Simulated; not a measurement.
Program: an electronic-structure code.

Input file:

```yaml
crystal:
  periodic: [false, false, false]
  atoms:
    - { symbol: F, position_ang: [1.458736, 0.068, -1.175961] }
    - { symbol: C, position_ang: [0.201645, -0.437619, -0.926413] }
    - { symbol: C, position_ang: [-0.470934, -0.24193, 0.207066] }
    - { symbol: S, position_ang: [-0.027129, 0.308171, 1.776343] }
    - { symbol: H, position_ang: [-0.189742, -0.998542, -1.789421] }
    - { symbol: H, position_ang: [1.608736, 0.168, -1.175961] }
magnetization:
  spin_polarized: true
  initial_magnetization: 1
basis:
  gaussian: { orbitals: cc-pVDZ }
hamiltonian:
  xc: blyp
  dispersion: d4
neb:
  order_check: false
  images: 9
  f_tol: 0.03
  max_iterations: 8
  final_atoms:
    - { symbol: F, position_ang: [1.53342626, -0.35194618, -1.61031072] }
    - { symbol: C, position_ang: [0.38537071, -0.32681076, -0.87093443] }
    - { symbol: C, position_ang: [0.26667841, 0.42151023, 0.22615126] }
    - { symbol: S, position_ang: [-1.1133448, 0.87212046, 1.15183178] }
    - { symbol: H, position_ang: [-0.37709723, -1.01792166, -1.27606037] }
    - { symbol: H, position_ang: [-0.69502336, 0.4030489, 2.37931248] }
  initial_path: idpp
```

Run as:

```bash
$ dft run input.yaml --threads 1 --pin off --max-ram 2048MiB --backend cpu --events-out ev --progress --plain --runs-dir out
```

**Question.** What happens when this is run, and what is wrong with the input?

**Answer.** The last atom was typed 0.18 Å from the first. The program accepted the input, but its numbers aren't properties of this system. The calculation hadn't finished when its time ran out.

```
WARN: NEB end point (image 0): max|allowed force component| = 2.514e3 eV/Å (the criterion of neb.relax_end_points is 1.000e-2). That is over neb.f_tol: it is no minimum, so the barrier can be far off. Relax it first
NEB end point (image 10): max|allowed force component| = 1.754e-2 eV/Å (the criterion of neb.relax_end_points is 1.000e-2)
NEB iter   1: max|band force component| = 1.456e1 eV/Å  barrier→ = 0.0000 eV  barrier← = 309.7343 eV  Δτ_max = 0.1984 Å  (1209 SCF iters)
NEB iter   2: max|band force component| = 5.864e0 eV/Å  barrier→ = 0.0000 eV  barrier← = 309.7343 eV  Δτ_max = 0.2000 Å  (383 SCF iters)
Error: SIGTERM received: run cancelled behind 591 evaluations of the mean field
```

The BLYP-D4/cc-pVDZ path search behind this (6 atoms in its input) was stopped at its time limit after 90 s of wall time on one thread of Arm Neoverse V2. The host was shared with other jobs. The program was a development build.
